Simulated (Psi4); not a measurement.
# C5H6 (pent-3-en-1-yne) at TPSS/cc-pVDZ

Aim: the vertical singlet–triplet gap of C5H6 (pent-3-en-1-yne) at TPSS/cc-pVDZ, from 2 runs. 

Program for the calculation: Psi4 1.11.

### Step 1. The structure to begin with

C5H6 has 11 atoms, charge 0, and is taken as a singlet. As SMILES, `C#C/C=C/C`. The shape is that of a PBE0-D4/def2-TZVP optimisation.

Bond lengths: C1–C2 1.204 Å, C2–C3 1.417 Å, C3–C4 1.335 Å, C4–C5 1.485 Å, C1–H6 1.064 Å, C3–H7 1.088 Å, C4–H8 1.087 Å, C5–H9 1.091 Å, C5–H10 1.095 Å, C5–H11 1.095 Å. Some angles: C1–C2–C3 178.4°, C2–C3–C4 124.1°, C3–C4–C5 124.4°, C2–C1–H6 179.5°, C2–C3–H7 116.4°, C4–C3–H7 119.5°, C3–C4–H8 118.4°, C5–C4–H8 117.2°, C4–C5–H9 111.7°, C4–C5–H10 110.9°.

### Step 2. Energy and gradient at TPSS/cc-pVDZ

c5h6.py

```python
import psi4

psi4.set_memory(1600000000)
psi4.set_num_threads(1)
psi4.core.set_output_file('c5h6.out', False)

m = psi4.geometry("""
0 1
C     -1.516600     1.700600     2.003600
C     -0.739100     1.143700     1.272900
C      0.204200     0.511000     0.426200
C     -0.092900    -0.483100    -0.413900
C      0.889700    -1.151100    -1.304600
H     -2.210500     2.187700     2.646400
H      1.227200     0.877200     0.483800
H     -1.121000    -0.834000    -0.456000
H      1.889700    -0.729500    -1.189400
H      0.593600    -1.055200    -2.354300
H      0.941200    -2.224300    -1.094000
units angstrom
symmetry c1
""")

options = {'puream': True, 'e_convergence': 1e-09, 'd_convergence': 1e-08, 'scf_type': 'pk', 'dft_radial_points': 99, 'dft_spherical_points': 590}
psi4.set_options(options)

energy_value, wavefunction = psi4.gradient("tpss/cc-pVDZ", molecule=m, return_wfn=True)
print('gradient / Eh bohr^-1')
print(energy_value.np.round(6))
print(f'energy = {wavefunction.energy():.10f} Eh')
for k, v in sorted(psi4.core.scalar_variables().items()):
    print(f'{k:45s} {v:18.10f}')
```

The run is started by

```
$ python c5h6.py
```

c5h6.out:

```text
[...]
  Running in c1 symmetry.
[...]
  Nuclear repulsion =  138.745127842496515
[...]
  Multiplicity = 1
[...]
  Nalpha       = 18
  Nbeta        = 18
[...]
    Number of basis functions: 100
[...]
   @RKS iter   1:  -193.64854489190043   -2.54408e-01   8.56442e-03 ADIIS/DIIS
[...]
   @RKS iter  13:  -194.10045058950354   -2.35900e-12   2.30270e-09 DIIS
[...]
    Orbital Energies [Eh]
    ---------------------
    Doubly Occupied:
       1A    -10.014213     2A    -10.010821     3A    -10.006490
       4A     -9.994471     5A     -9.989128     6A     -0.757242
       7A     -0.695331     8A     -0.640902     9A     -0.538924
      10A     -0.485581    11A     -0.443272    12A     -0.399480
      13A     -0.381939    14A     -0.350512    15A     -0.326866
      16A     -0.291773    17A     -0.238812    18A     -0.205962
[...]
  @RKS Final Energy:  -194.10045058950354
   => Energetics <=
    Nuclear Repulsion Energy =            138.7451278424965153
    One-Electron Energy =                -533.9782620939662365
    Two-Electron Energy =                 230.5020382482839523
    DFT Exchange-Correlation Energy =     -29.3693545863177796
    Empirical Dispersion Energy =           0.0000000000000000
    VV10 Nonlocal Energy =                  0.0000000000000000
    Total Energy =                       -194.1004505895035379
[...]
 Multipole Moments:
 ------------------------------------------------------------------------------------
     Multipole            Electronic (a.u.)      Nuclear  (a.u.)        Total (a.u.)
 ------------------------------------------------------------------------------------
 L = 1.  Multiply by 2.5417464519 to convert [e a0] to [Debye]
 Dipole X            :         -2.2640535            2.4065960            0.1425425
 Dipole Y            :          3.0163127           -3.2732070           -0.2568942
 Dipole Z            :          3.4222568           -3.6999804           -0.2777236
 Magnitude           :                                                    0.4042813
[...]
  -Total Gradient:
     Atom            X                  Y                   Z
    ------   -----------------  -----------------  -----------------
       1        0.021044630185    -0.015323504290    -0.020006227812
       2       -0.021064547064     0.014467505726     0.019212578727
       3       -0.001480738214    -0.010114373487    -0.008968601346
       4        0.003160259322     0.009385271850     0.007852873839
       5       -0.000384567047     0.000120180910     0.000203337483
       6        0.005021384184    -0.003453703210    -0.004588279604
       7       -0.007500496786    -0.002801916372    -0.000531634648
       8        0.007224215072     0.002811796217     0.000611728498
       9       -0.007566678621    -0.002933304832    -0.000640988210
      10        0.002065671046    -0.000410450353     0.008101697890
      11       -0.000521146552     0.008255648575    -0.001243005574
[...]
```

On the terminal:

```text
gradient / Eh bohr^-1
[[ 0.021045 -0.015324 -0.020006]
 [-0.021065  0.014468  0.019213]
 [-0.001481 -0.010114 -0.008969]
 [ 0.00316   0.009385  0.007853]
 [-0.000385  0.00012   0.000203]
 [ 0.005021 -0.003454 -0.004588]
 [-0.0075   -0.002802 -0.000532]
 [ 0.007224  0.002812  0.000612]
 [-0.007567 -0.002933 -0.000641]
 [ 0.002066 -0.00041   0.008102]
 [-0.000521  0.008256 -0.001243]]
energy = -194.1004505895 Eh
CURRENT ENERGY                                   -194.1004505895
CURRENT REFERENCE ENERGY                         -194.1004505895
DD SOLVATION ENERGY                                 0.0000000000
DFT FUNCTIONAL TOTAL ENERGY                      -194.1004505895
DFT TOTAL ENERGY                                 -194.1004505895
DFT VV10 ENERGY                                     0.0000000000
DFT XC ENERGY                                     -29.3693545863
GRID ELECTRONS ALPHA                               17.9999994148
GRID ELECTRONS BETA                                17.9999994148
GRID ELECTRONS TOTAL                               35.9999988295
NUCLEAR REPULSION ENERGY                          138.7451278425
ONE-ELECTRON ENERGY                              -533.9782620940
PCM POLARIZATION ENERGY                             0.0000000000
PE ENERGY                                           0.0000000000
SCF ITERATION ENERGY                             -194.1004505895
SCF ITERATIONS                                     13.0000000000
SCF TOTAL ENERGY                                 -194.1004505895
TWO-ELECTRON ENERGY                               230.5020382483
XC GRID RADIAL POINTS                              99.0000000000
XC GRID SPHERICAL POINTS                          590.0000000000
XC GRID TOTAL POINTS                           604166.0000000000
```

Run time: 54 s. Hardware: 1 thread of AMD EPYC 9R45 (Zen 5), shared host; peak memory 0.83 GiB.

### Step 3. The triplet: a single-point energy at UTPSS/cc-pVDZ

job.py

```python
import psi4

psi4.set_memory(1600000000)
psi4.set_num_threads(1)
psi4.core.set_output_file('c5h6.out', False)

mol = psi4.geometry("""
0 3
C     -1.516600     1.700600     2.003600
C     -0.739100     1.143700     1.272900
C      0.204200     0.511000     0.426200
C     -0.092900    -0.483100    -0.413900
C      0.889700    -1.151100    -1.304600
H     -2.210500     2.187700     2.646400
H      1.227200     0.877200     0.483800
H     -1.121000    -0.834000    -0.456000
H      1.889700    -0.729500    -1.189400
H      0.593600    -1.055200    -2.354300
H      0.941200    -2.224300    -1.094000
units angstrom
symmetry c1
""")

options = {'reference': 'uks', 'puream': True, 'e_convergence': 1e-09, 'd_convergence': 1e-08, 'scf_type': 'pk', 'dft_radial_points': 99, 'dft_spherical_points': 590, 'maxiter': 200}
psi4.set_options(options)

result, w = psi4.energy("tpss/cc-pVDZ", molecule=mol, return_wfn=True)
psi4.oeprop(w, "MAYER_INDICES", "QUADRUPOLE", "DIPOLE", title="TPSS")
print(f'tpss/cc-pVDZ energy: {result:.10f} Eh')
```

The run is started by

```
$ python job.py
```

c5h6.out:

```text
[...]
  Running in c1 symmetry.
[...]
  Nuclear repulsion =  138.745127842496515
[...]
  Multiplicity = 3
[...]
  Nalpha       = 19
  Nbeta        = 17
[...]
    Number of basis functions: 100
[...]
   @UKS iter   1:  -193.52564305575814   -1.31506e-01   8.50148e-03 DIIS/ADIIS
[...]
   @UKS iter  17:  -193.97325858406018   -5.76961e-12   8.37670e-09 DIIS
[...]
   @S^2 Observed:                2.011227070E+00
[...]
    Orbital Energies [Eh]
    ---------------------
    Alpha Occupied:
       1A    -10.017703     2A    -10.007227     3A    -10.005143
       4A    -10.001474     5A     -9.996091     6A     -0.769228
       7A     -0.709968     8A     -0.649792     9A     -0.542962
      10A     -0.492949    11A     -0.449802    12A     -0.398670
      13A     -0.385823    14A     -0.349669    15A     -0.321486
      16A     -0.318128    17A     -0.254077    18A     -0.242053
      19A     -0.080598
    Alpha Virtual:
      20A      0.013377    21A      0.064879    22A      0.070346
      23A      0.076268    24A      0.081736    25A      0.121799
[...]
  @UKS Final Energy:  -193.97325858406018
   => Energetics <=
    Nuclear Repulsion Energy =            138.7451278424965153
    One-Electron Energy =                -533.7779922307925062
    Two-Electron Energy =                 230.4671287439993819
    DFT Exchange-Correlation Energy =     -29.4075229397635667
    Empirical Dispersion Energy =           0.0000000000000000
    VV10 Nonlocal Energy =                  0.0000000000000000
    Total Energy =                       -193.9732585840601757
[...]
 Multipole Moments:
 ------------------------------------------------------------------------------------
     Multipole            Electronic (a.u.)      Nuclear  (a.u.)        Total (a.u.)
 ------------------------------------------------------------------------------------
 L = 1.  Multiply by 2.5417464519 to convert [e a0] to [Debye]
 Dipole X            :         -2.3576614            2.4065960            0.0489346
 Dipole Y            :          3.1831203           -3.2732070           -0.0900866
 Dipole Z            :          3.6027577           -3.6999804           -0.0972226
 Magnitude           :                                                    0.1412885
 L = 2.  Multiply by 1.3450342976 to convert [e a0^2] to [Debye ang]
 Quadrupole XX       :       -140.6063356          119.8524446          -20.7538910
 Quadrupole XY       :        110.7297912         -111.7961855           -1.0663943
[...]
```

The script printed:

```text
tpss/cc-pVDZ energy: -193.9732585841 Eh
```

Run time: 98 s. Hardware: 1 thread of AMD EPYC 9R45 (Zen 5), shared host; peak memory 0.82 GiB.

### Step 4. What came out

Level: TPSS/cc-pVDZ.

```
                                        quantity          value
                           singlet: total energy  -194.10045 Eh
                          singlet: dipole moment         1.03 D
                            singlet: HOMO energy       -5.60 eV
                            singlet: LUMO energy       -1.22 eV
                          singlet: HOMO–LUMO gap        4.39 eV
               singlet: largest force on an atom     1.688 eV/Å
                           triplet: total energy  -193.97326 Eh
                          triplet: dipole moment         0.36 D
     triplet: HOMO energy (highest over α and β)       -2.19 eV
                                   triplet: ⟨S²⟩          2.011
vertical energy of the triplet above the singlet       3.461 eV
```

What this shows: At this shape the triplet lies 3.46 eV (80 kcal/mol) above the singlet. The largest force (singlet) is 1.69 eV/Å: the shape isn't a stationary point for this species at this level.
